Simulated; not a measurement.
Process, species as SMILES: NC=O -> N[C]=O + H atom (the C-H bond breaks)

Wanted: bond dissociation energy (electronic), in kcal/mol. Set-up: non-relativistic; dispersion terms only where a functional's name holds one; open shells spin-unrestricted; spin-orbit terms left out; six Cartesian d functions in 6-31G* and its kin unless marked 5d; frozen cores in correlated levels. CBS marks a two-point X^-3 extrapolation of the correlation energy; Hartree-Fock from the larger set. The bracket is a focal-point correction in the basis named. Ab initio and DFT rows: single points at B3LYP-D3(BJ) geometries.

```tsv
species	coefficient	E at B3LYP/6-31G*, Eh	E at PBE/def2-TZVPD, Eh
NC=O	-1	-169.88868	-169.77916
N[C]=O	+1	-169.23174	-169.12803
H atom	+1	-0.50027	-0.49962
```

Coupled cluster is a level with limits of its own, used here on species with T1 under 0.025 (0.045 for open shells) and stable references: RI-MP2/CBS(cc-pVTZ,cc-pVQZ)+[CCSD(T)-MP2]/cc-pVTZ. Value to compare with, RI-MP2/CBS(cc-pVTZ,cc-pVQZ)+[CCSD(T)-MP2]/cc-pVTZ: 101.0 kcal/mol. 1 Eh = 627.5095 kcal/mol.

### Question
Work the quantity out at each level, and compare with RI-MP2/CBS(cc-pVTZ,cc-pVQZ)+[CCSD(T)-MP2]/cc-pVTZ.

### Answer

- B3LYP/6-31G*: the sum of coefficient times E is 0.15667 Eh, or 98.31 kcal/mol. Result: 98.3 kcal/mol. Its difference against RI-MP2/CBS(cc-pVTZ,cc-pVQZ)+[CCSD(T)-MP2]/cc-pVTZ is -2.7 kcal/mol.
- PBE/def2-TZVPD: the sum of coefficient times E is 0.15151 Eh, or 95.07 kcal/mol. Result: 95.1 kcal/mol. Its difference against RI-MP2/CBS(cc-pVTZ,cc-pVQZ)+[CCSD(T)-MP2]/cc-pVTZ is -5.9 kcal/mol.
